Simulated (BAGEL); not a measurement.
**CASPT2(11,8)/6-31G(d) (density fitting with cc-pvqz-jkfit, spherical functions) run of SiCl (SMILES [Si]Cl)**

What is the vertical doublet–quartet gap of SiCl at CASPT2(11,8)/6-31G* (density fitting with cc-pvqz-jkfit, spherical functions)? 

The results are computed with BAGEL 1.2.2.

6 further runs of the same task are left out: 2 that didn't finish, 4 set aside as unsound or not needed.

## Step 1: The system as given

SiCl has 2 atoms, charge 0, and is taken as a doublet. SMILES: `[Si]Cl`. Geometry: relaxed at PBE0-D4/def2-TZVP.

Bond lengths: Si1–Cl2 2.067 Å.

## Step 2: The energy at CASPT2(11,8)/6-31G(d) (density fitting with cc-pvqz-jkfit, spherical functions)

input.json

```json
{ "bagel" : [

{
  "title" : "molecule",
  "basis" : "6-31gs.json",
  "df_basis" : "cc-pvqz-jkfit",
  "angstrom" : "true",
  "geometry" : [
    { "atom" : "Si", "xyz" : [    0.881810,   -0.293660,    0.452120 ] },
    { "atom" : "Cl", "xyz" : [   -0.881810,    0.293660,   -0.452120 ] }
  ]
},
{ "title" : "hf", "charge" : 1 },
{ "title" : "casscf", "nstate" : 1, "nact" : 8, "nclosed" : 10, "nspin" : 1, "maxiter" : 200, "natocc" : "true" },
{ "title" : "print", "file" : "orbitals.molden", "orbitals" : "true" },
{ "title" : "smith", "method" : "caspt2", "ms" : "true", "xms" : "true", "sssr" : "true", "shift" : 0.0, "ncore" : 10 }

]}
```

The basis set 6-31G* is read from a file made from the Basis Set Exchange's data (not shown).

Command:

```console
$ BAGEL_NUM_THREADS=1 BAGEL input.json > input.out
```

Output:

```text
* using 1 threads per process

  ===============================================================
  ===============================================================

  *** Geometry ***

  { "atom" : "Si", "xyz" : [      1.666379,     -0.554937,      0.854383 ] },
  { "atom" : "Cl", "xyz" : [     -1.666379,      0.554937,     -0.854383 ] },

  Number of auxiliary basis functions:      296

  Since a DF basis is specified, we compute 2- and 3-index integrals:
    o Being stored without compression. Storage requirement is 0.003 GB

  Number of basis functions:       36
  Number of electrons      :       31

    * METHOD: MOLECULE                             0.08

  *** RHF ***

  === Nuclear Repulsion ===
    60.9276139950

      * DIIS with orbital gradients will be used.

  === RHF iteration (6-31gs.json) ===
      0       -748.03818145          0.01716322           0.01
      1       -748.09616161          0.00943995           0.01
      2       -748.11292800          0.00114864           0.01
      3       -748.11351680          0.00045539           0.01
      4       -748.11358480          0.00014533           0.01
      5       -748.11359681          0.00003981           0.02
      6       -748.11359762          0.00000662           0.01
      7       -748.11359764          0.00000036           0.01
      8       -748.11359764          0.00000010           0.01
      9       -748.11359764          0.00000002           0.01
     10       -748.11359764          0.00000001           0.01
    * SCF iteration converged.

    * Permanent dipole moment:
           (   -1.683686,     0.560700,    -0.863256) a.u.

    * METHOD: HF                                   0.20

  ---------------------------
      CASSCF calculation
  ---------------------------

    * nstate   :      1
    * nclosed  :     10
    * nact     :      8
    * nvirt    :     18
  === CASSCF iteration (6-31gs.json) ===

    * Using the second-order algorithm

      0  0      -748.38490717     1.57e-02      0.03

      1  0      -748.40824375     1.40e-03      0.08

      2  0      -748.41000967     3.07e-04      0.08

[... 69 lines of this table left out ...]

     38  0      -748.41130434     8.19e-09      0.05

    * Second-order optimization converged. *

     guess   0:   closed 11111...             open .....1..

  === FCI iteration ===

      0  0      -748.37731272     4.73e-03      0.00
      1  0      -748.40844510     1.64e-03      0.00
      2  0      -748.41098079     5.38e-04      0.00
      3  0      -748.41128483     1.35e-04      0.00
      4  0      -748.41130256     4.10e-05      0.00
      5  0      -748.41130421     1.09e-05      0.00
[... 7 lines of this table left out ...]
     13  0      -748.41130434     1.11e-10      0.00
     14  0 *    -748.41130434     3.14e-11      0.00

     * ci vector, state   0, <S^2> = 0.7500
       22222a..     0.9796341084
       2222.a2.     0.1522958894
       222.2a.2     0.0678122427

    * METHOD: CASSCF                               2.60

    * METHOD: PRINT                                0.00

  === SMITH program ===

    * freezing 10 orbitals

    * Approximate memory requirement for SMITH calulation per MPI process:
      o Storage requirement for T-amplitude, lambda, and residual is 0.00 GB
      o Storage requirement for MO integrals is 0.00 GB
    * Calculating and saving rdm4f

    * Zeroth order energy : state  0       -6.3618533602

    * CASPT2 iteration is performed using redundant basis

      ---- iteration ----

        0    -0.16035645     0.00660726      0.06
        1    -0.16093235     0.00055192      0.08
        2    -0.16094125     0.00005362      0.08
        3    -0.16094132     0.00000652      0.08
        4    -0.16094132     0.00000069      0.08

      -------------------

    * CASPT2 energy : state  0     -748.5722456661
        reference weight              0.9362454721

    * METHOD: SMITH                                1.22

  ===============================================================
```

It took 6 s on 1 thread of Intel Xeon 6975P-C (Granite Rapids), shared host; peak memory 0.14 GiB.

## Step 3: The quartet

job.json

```json
{ "bagel": [

{
  "title": "molecule",
  "basis": "6-31gs.json",
  "df_basis": "cc-pvqz-jkfit",
  "angstrom": "true",
  "geometry": [
    { "atom": "Si", "xyz": [       0.881810,      -0.293660,       0.452120 ] },
    { "atom": "Cl", "xyz": [      -0.881810,       0.293660,      -0.452120 ] }
  ]
},

{ "title": "hf", "charge": 1 },

{ "title": "casscf", "nstate": 1, "nact": 8, "nclosed": 10, "nspin": 3, "maxiter": 200, "natocc": "true" },

{ "title": "print", "file": "orbitals.molden", "orbitals": "true" },

{ "title": "smith", "method": "caspt2", "ms": "true", "xms": "true", "sssr": "true", "shift": 0.0, "ncore": 10 }

]}
```

The basis set 6-31G* is read from a file made from the Basis Set Exchange's data (not shown).

Command:

```console
$ BAGEL_NUM_THREADS=1 BAGEL job.json > job.out
```

Output:

```text
* using 1 threads per process

  ===============================================================
  ===============================================================

  *** Geometry ***

  { "atom" : "Si", "xyz" : [      1.666379,     -0.554937,      0.854383 ] },
  { "atom" : "Cl", "xyz" : [     -1.666379,      0.554937,     -0.854383 ] },

  Number of auxiliary basis functions:      296

  Since a DF basis is specified, we compute 2- and 3-index integrals:
    o Being stored without compression. Storage requirement is 0.003 GB

  Number of basis functions:       36
  Number of electrons      :       31

    * METHOD: MOLECULE                             0.08

  *** RHF ***

  === Nuclear Repulsion ===
    60.9276139950

      * DIIS with orbital gradients will be used.

  === RHF iteration (6-31gs.json) ===
      0       -748.03818145          0.01716322           0.01
      1       -748.09616161          0.00943995           0.01
      2       -748.11292800          0.00114864           0.01
      3       -748.11351680          0.00045539           0.01
      4       -748.11358480          0.00014533           0.01
      5       -748.11359681          0.00003981           0.01
      6       -748.11359762          0.00000662           0.01
      7       -748.11359764          0.00000036           0.01
      8       -748.11359764          0.00000010           0.01
      9       -748.11359764          0.00000002           0.01
     10       -748.11359764          0.00000001           0.01
    * SCF iteration converged.

    * Permanent dipole moment:
           (   -1.683686,     0.560700,    -0.863256) a.u.

    * METHOD: HF                                   0.18

  ---------------------------
      CASSCF calculation
  ---------------------------

    * nstate   :      1
    * nclosed  :     10
    * nact     :      8
    * nvirt    :     18
  === CASSCF iteration (6-31gs.json) ===

    * Using the second-order algorithm

      0  0      -748.29718765     1.27e-02      0.02

      1  0      -748.31678907     1.15e-03      0.06

      2  0      -748.32116903     5.80e-04      0.06

      3  0      -748.32149711     2.39e-04      0.06

      4  0      -748.32158431     1.27e-04      0.06

[... 37 lines of this table left out ...]

     24  0      -748.32164036     1.02e-08      0.05

     25  0      -748.32164036     6.42e-09      0.05

    * Second-order optimization converged. *

     guess   0:   closed 1111....             open ....111.

  === FCI iteration ===

      0  0      -748.30407859     6.40e-03      0.00
      1  0      -748.32060251     1.52e-03      0.00
      2  0      -748.32157464     3.94e-04      0.00
      3  0      -748.32163652     1.07e-04      0.00
      4  0      -748.32164011     2.62e-05      0.00
      5  0      -748.32164033     7.44e-06      0.00
      6  0      -748.32164036     1.82e-06      0.00
      7  0      -748.32164036     4.52e-07      0.00
      8  0      -748.32164036     1.05e-07      0.00
      9  0      -748.32164036     2.11e-08      0.00
     10  0      -748.32164036     4.17e-09      0.00
     11  0      -748.32164036     9.14e-10      0.00
     12  0      -748.32164036     2.21e-10      0.00
     13  0 *    -748.32164036     5.14e-11      0.00

     * ci vector, state   0, <S^2> = 3.7500
       2222aaa.     0.9925450442
       222.aaa2     0.0734246771

    * METHOD: CASSCF                               1.55

    * METHOD: PRINT                                0.00

  === SMITH program ===

    * freezing 10 orbitals

    * Approximate memory requirement for SMITH calulation per MPI process:
      o Storage requirement for T-amplitude, lambda, and residual is 0.00 GB
      o Storage requirement for MO integrals is 0.00 GB
    * Calculating and saving rdm4f

    * Zeroth order energy : state  0       -5.9165729334

    * CASPT2 iteration is performed using redundant basis

      ---- iteration ----

        0    -0.14923783     0.00585572      0.09
        1    -0.14966958     0.00050440      0.09
        2    -0.14967643     0.00004414      0.09
        3    -0.14967647     0.00000569      0.09
        4    -0.14967647     0.00000061      0.09

      -------------------

    * CASPT2 energy : state  0     -748.4713168304
        reference weight              0.9407503180

    * METHOD: SMITH                                1.34

  ===============================================================
```

It took 5.4 s on 1 thread of Intel Xeon 6975P-C (Granite Rapids), shared host; peak memory 0.14 GiB.

## Step 4: Results

Level: CASPT2(11,8)/6-31G* (density fitting with cc-pvqz-jkfit, spherical functions), 10 core orbitals frozen.

```
                                        quantity          value
                           doublet: total energy  -748.57225 Eh
                           quartet: total energy  -748.47132 Eh
vertical energy of the quartet above the doublet       2.746 eV
```

What this shows: At this shape the quartet lies 2.75 eV (63 kcal/mol) above the doublet.
